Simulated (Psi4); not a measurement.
**C4H10S (isobutyl mercaptan) at SVWN5/6-31G(d) (spherical functions)**

What is the energy change on altering one bond length of C4H10S (isobutyl mercaptan) at SVWN5/6-31G* (spherical functions)? 

The calculation is run with Psi4 1.11.

**1. Starting point**

C4H10S: 15 atoms, total charge 0, spin state singlet. SMILES: `CC(C)CS`. Geometry: relaxed at PBE0-D4/def2-TZVP. This is one conformer, not always the lowest.

Bond lengths: C1–C2 1.522 Å, C2–C3 1.522 Å, C2–C4 1.524 Å, C4–S5 1.818 Å, C1–H6 1.092 Å, C1–H7 1.095 Å, C1–H8 1.092 Å, C2–H9 1.097 Å, C3–H10 1.093 Å, C3–H11 1.095 Å, C3–H12 1.092 Å, C4–H13 1.091 Å, C4–H14 1.094 Å, S5–H15 1.341 Å. Some angles: C1–C2–C3 110.9°, C1–C2–C4 112.1°, C3–C2–C4 109.4°, C2–C4–S5 110.7°, C1–C2–H9 108.5°, C3–C2–H9 108.3°, C4–C2–H9 107.6°, C2–C1–H6 112.0°, C2–C1–H7 110.5°, C2–C1–H8 110.7°.

**2. Energy and gradient at SVWN5/6-31G(d) (spherical functions)**

Contents of c4h10s.in:

```
memory 1.6 GB

molecule {
  0 1
  C     -1.056000    -0.674500     0.878000
  C      0.232300    -0.022700     0.397700
  C      1.263900    -1.075300     0.015900
  C     -0.002200     0.908500    -0.785200
  S     -1.078400     2.294700    -0.308900
  H     -1.799000     0.064600     1.183900
  H     -1.499300    -1.281100     0.081800
  H     -0.862800    -1.330600     1.729900
  H      0.643000     0.580300     1.217100
  H      2.207500    -0.619700    -0.294600
  H      0.900500    -1.693400    -0.811100
  H      1.472000    -1.739200     0.858200
  H      0.951100     1.311200    -1.132100
  H     -0.465300     0.354500    -1.606500
  H     -0.981000     2.972600    -1.462400
  units angstrom
  symmetry c1
  no_reorient
  no_com
}

set basis 6-31G*
set puream true
set e_convergence 1e-09
set d_convergence 1e-08
set scf_type pk
set dft_radial_points 99
set dft_spherical_points 590

result, w = gradient("scf", dft_functional={"name": "SVWN5", "x_functionals": {"LDA_X": {}}, "c_functionals": {"LDA_C_VWN": {}}}, return_wfn=True)
oeprop(w, "WIBERG_LOWDIN_INDICES", "MULLIKEN_CHARGES", "LOWDIN_CHARGES")
```

The run is started by

```sh
$ psi4 -i c4h10s.in -o c4h10s.out -n 1
```

c4h10s.out, shortened:

```text
[...]
  Running in c1 symmetry.
[...]
  Nuclear repulsion =  235.629546044364105
[...]
  Multiplicity = 1
[...]
  Nalpha       = 25
  Nbeta        = 25
[...]
    Number of basis functions: 94
[...]
   @RKS iter   1:  -553.08672737534835    1.86941e-01   1.13628e-02 DIIS/ADIIS
[...]
   @RKS iter  12:  -553.71679114053256   -1.31877e-11   7.40688e-09 DIIS
[...]
    Orbital Energies [Eh]
    ---------------------
    Doubly Occupied:
       1A    -87.685090     2A     -9.799786     3A     -9.786187
       4A     -9.762485     5A     -9.756513     6A     -7.622332
       7A     -5.680116     8A     -5.675968     9A     -5.667300
      10A     -0.748574    11A     -0.681134    12A     -0.614654
      13A     -0.579896    14A     -0.502270    15A     -0.423952
      16A     -0.412649    17A     -0.389955    18A     -0.361704
      19A     -0.341739    20A     -0.331403    21A     -0.307122
      22A     -0.294420    23A     -0.288056    24A     -0.277759
      25A     -0.195700
[...]
  @RKS Final Energy:  -553.71679114053256
   => Energetics <=
    Nuclear Repulsion Energy =            235.6295460443641048
    One-Electron Energy =               -1229.4530990061994089
    Two-Electron Energy =                 488.3306214412216946
    DFT Exchange-Correlation Energy =     -48.2238596199189331
    Empirical Dispersion Energy =           0.0000000000000000
    VV10 Nonlocal Energy =                  0.0000000000000000
    Total Energy =                       -553.7167911405325640
[...]
 Multipole Moments:
 ------------------------------------------------------------------------------------
     Multipole            Electronic (a.u.)      Nuclear  (a.u.)        Total (a.u.)
 ------------------------------------------------------------------------------------
 L = 1.  Multiply by 2.5417464519 to convert [e a0] to [Debye]
 Dipole X            :         26.9958562          -26.5689824            0.4268738
 Dipole Y            :        -57.3404814           56.9759986           -0.3644829
 Dipole Z            :          3.6319777           -4.0436360           -0.4116583
 Magnitude           :                                                    0.6960830
[...]
  -Total Gradient:
     Atom            X                  Y                   Z
    ------   -----------------  -----------------  -----------------
       1       -0.009782032268    -0.004813850121     0.003660080047
       2        0.003955307128     0.005136007372     0.007086008572
       3        0.007704325232    -0.008218758960    -0.002284459198
       4        0.002094794572     0.001087924327    -0.009748840648
       5        0.003200748512     0.003939121169    -0.011155506781
       6        0.006176649854    -0.006656600282    -0.002120224423
       7        0.003226789204     0.004637476166     0.006503360709
       8       -0.001606757167     0.005242283739    -0.006559994646
       9       -0.003190293870    -0.005103978377    -0.006286447661
      10       -0.007420464050    -0.003594408172     0.002607702175
      11        0.003153831582     0.004766160150     0.006464196743
      12       -0.001338977745     0.005216407300    -0.006605674472
[...]
  Mulliken Charges: (a.u.)
   Center  Symbol    Alpha    Beta     Spin     Total
       1     C     3.26540  3.26540  0.00000 -0.53080
       2     C     3.05169  3.05169  0.00000 -0.10339
       3     C     3.26550  3.26550  0.00000 -0.53099
       4     C     3.22925  3.22925  0.00000 -0.45849
       5     S     8.05747  8.05747  0.00000 -0.11494
       6     H     0.40148  0.40148  0.00000  0.19704
       7     H     0.41578  0.41578  0.00000  0.16843
       8     H     0.41373  0.41373  0.00000  0.17254
       9     H     0.41384  0.41384  0.00000  0.17231
      10     H     0.41391  0.41391  0.00000  0.17217
      11     H     0.41495  0.41495  0.00000  0.17009
[...]
```

Run time: 48 s. Hardware: 1 thread of Intel Xeon at 2.70GHz, shared host; peak memory 0.89 GiB.

**3. The distorted shape: a single-point energy at SVWN5/6-31G(d) (spherical functions)**

Contents of input.dat:

```
memory 1600 MB

molecule {
  0 1
  C     -2.11196548    -1.44554411     1.42691708
  C      0.32256869    -0.21382062     0.51928162
  C      2.27201016    -2.20294634    -0.20221581
  C     -0.12057209     1.54589235    -1.71607541
  S     -2.15429534     4.16543070    -0.81599886
  H     -3.51603199    -0.04884753     2.00498430
  H     -2.94968107    -2.59185198    -0.07768286
  H     -1.74687039    -2.68539342     3.03677476
  H      1.21509390     1.09660807     2.29998567
  H      4.05515573    -1.34198712    -0.78897577
  H      1.58528369    -3.37098606    -1.76501932
  H      2.66526217    -3.45753551     1.38950050
  H      1.68090383     2.30688506    -2.37162140
  H     -0.99570425     0.49898407    -3.26810748
  H     -1.97023602     5.44647604    -2.99579794
  units bohr
  symmetry c1
}

set basis 6-31G*
set puream true
set e_convergence 1e-09
set d_convergence 1e-08
set scf_type pk
set dft_radial_points 99
set dft_spherical_points 590

result, w = energy("scf", dft_functional={"name": "SVWN5", "x_functionals": {"LDA_X": {}}, "c_functionals": {"LDA_C_VWN": {}}}, return_wfn=True)
oeprop(w, "MAYER_INDICES", "DIPOLE", "LOWDIN_CHARGES", title="SCF")
print_variables()
```

The run is started by

```sh
$ psi4 input.dat output.dat -n 1
```

output.dat, shortened:

```text
[...]
  Running in c1 symmetry.
[...]
  Nuclear repulsion =  234.894019899527251
[...]
  Multiplicity = 1
[...]
  Nalpha       = 25
  Nbeta        = 25
[...]
    Number of basis functions: 94
[...]
   @RKS iter   1:  -553.06823903450072    1.53605e-01   1.14389e-02 ADIIS/DIIS
[...]
   @RKS iter  12:  -553.70748307214546   -1.31877e-11   7.86738e-09 DIIS
[...]
    Orbital Energies [Eh]
    ---------------------
    Doubly Occupied:
       1A    -87.685298     2A     -9.801669     3A     -9.800973
       4A     -9.763587     5A     -9.757755     6A     -7.622479
       7A     -5.680275     8A     -5.676135     9A     -5.667434
      10A     -0.746714    11A     -0.680690    12A     -0.615523
      13A     -0.580297    14A     -0.490757    15A     -0.422178
      16A     -0.413002    17A     -0.390382    18A     -0.361522
      19A     -0.342401    20A     -0.332049    21A     -0.307329
      22A     -0.295293    23A     -0.283625    24A     -0.272146
      25A     -0.195780
[...]
  @RKS Final Energy:  -553.70748307214546
   => Energetics <=
    Nuclear Repulsion Energy =            234.8940198995272510
    One-Electron Energy =               -1228.0016250257795036
    Two-Electron Energy =                 487.5723447682980805
    DFT Exchange-Correlation Energy =     -48.1722227141913066
    Empirical Dispersion Energy =           0.0000000000000000
    VV10 Nonlocal Energy =                  0.0000000000000000
    Total Energy =                       -553.7074830721454646
[...]
 Multipole Moments:
 ------------------------------------------------------------------------------------
     Multipole            Electronic (a.u.)      Nuclear  (a.u.)        Total (a.u.)
 ------------------------------------------------------------------------------------
 L = 1.  Multiply by 2.5417464519 to convert [e a0] to [Debye]
 Dipole X            :         -3.1389649            3.5452438            0.4062789
 Dipole Y            :          7.1976530           -7.5902506           -0.3925977
 Dipole Z            :         -0.7429206            0.2945409           -0.4483796
 Magnitude           :                                                    0.7212765
[...]
```

Run time: 33 s. Hardware: 1 thread of Intel Xeon at 2.70GHz, shared host; peak memory 0.89 GiB.

**4. Summary of results**

At SVWN5/6-31G* (spherical functions):

| quantity | value |
| --- | --- |
| first shape: total energy | -553.71679 Eh |
| first shape: dipole moment | 1.77 D |
| first shape: HOMO energy | -5.33 eV |
| first shape: LUMO energy | -0.07 eV |
| first shape: HOMO–LUMO gap | 5.26 eV |
| first shape: largest force on an atom | 0.630 eV/Å |
| distorted shape: total energy | -553.70748 Eh |
| distorted shape: dipole moment | 1.83 D |
| distorted shape: HOMO energy | -5.33 eV |
| distorted shape: LUMO energy | -0.09 eV |
| distorted shape: HOMO–LUMO gap | 5.23 eV |
| energy change with the C2–H9 bond stretched from 1.097 to 1.262 Å | 0.253 eV |

With the C2–H9 bond stretched from 1.097 to 1.262 Å the energy rises by 0.25 eV (24.4 kJ/mol). The first shape isn't relaxed at this level, so the change isn't measured from a minimum. The largest force (first shape) is 0.63 eV/Å: the shape isn't a stationary point for this species at this level. Mulliken charges (first shape) run from -0.53 on C3 to +0.20 on H6.
